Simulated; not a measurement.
Input for the program: R-revPBE/def2-TZVPPD on CH2O2 (SMILES O=CO). Files ending in .json are basis or fitting sets from the Basis Set Exchange.

Input:
```yaml
crystal:
  periodic: [false, false, false]
  atoms:
    - {symbol: O, position_ang: [1.06929457, -0.99983719, 0.84770382]}
    - {symbol: C, position_ang: [0.46778350, -0.55171561, -0.09122250]}
    - {symbol: O, position_ang: [-0.59998483, 0.24657967, -0.02902505]}
    - {symbol: H, position_ang: [0.72738013, -0.74760930, -1.14021879]}
    - {symbol: H, position_ang: [-0.82289129, 0.41491516, 0.91342077]}
basis:
  gaussian:
    orbitals: def2-TZVPPD.json
hamiltonian:
  xc: {name: revPBE}
scf: {lower_state_search: off}
```

The head of its log:

```
WARN dft: RAYON_NUM_THREADS=1 ignored (pool sized by the plan → 1); use --threads N
Functional definition: revPBE
these checks for a lower state are left out or cut short: stability, starts, cluster_reference, orbital_swaps, neighbouring_geometries, increment
integrals: 0.04 GiB planned
660 factors; their error is unknown
mean field: 0.42 GiB planned
mean field evaluation 1: about -5158.6107 eV, gradient 6.1e1 eV
mean field evaluation 2: about -5134.4864 eV, gradient 1.2e2 eV
```

**Question.** Predict the final total energy.

**Answer.** -189.7968 hartree.
